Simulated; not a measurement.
Job for the program: R-PBE/def2-TZVPPD on H2O (SMILES O) with ghost functions, monomers drawn apart or pushed together. Files ending in .json are basis or fitting sets from the Basis Set Exchange.

Input:
```yaml
crystal:
  periodic: [false, false, false]
  atoms:
    - {symbol: O, position_ang: [-0.68771945, 0.61568258, 2.78116941]}
    - {symbol: H, position_ang: [-1.64945098, 0.54332663, 2.74266355]}
    - {symbol: H, position_ang: [-0.48297173, 1.55455785, 2.87195288]}
basis:
  gaussian:
    orbitals: def2-TZVPPD.json
    ghost_atoms:
      - {symbol: Ga, position_ang: [0.39670289, -0.37607595, 0.68515695]}
      - {symbol: H, position_ang: [1.88289631, -0.09762483, 1.12264838]}
      - {symbol: H, position_ang: [-0.22924294, -1.81109929, 0.85260488]}
      - {symbol: H, position_ang: [-0.28718893, 0.62612580, -0.33037689]}
hamiltonian:
  xc: {name: PBE}
scf: {lower_state_search: off}
```

Task: Predict the final total energy.

Result: -76.3835 hartree.
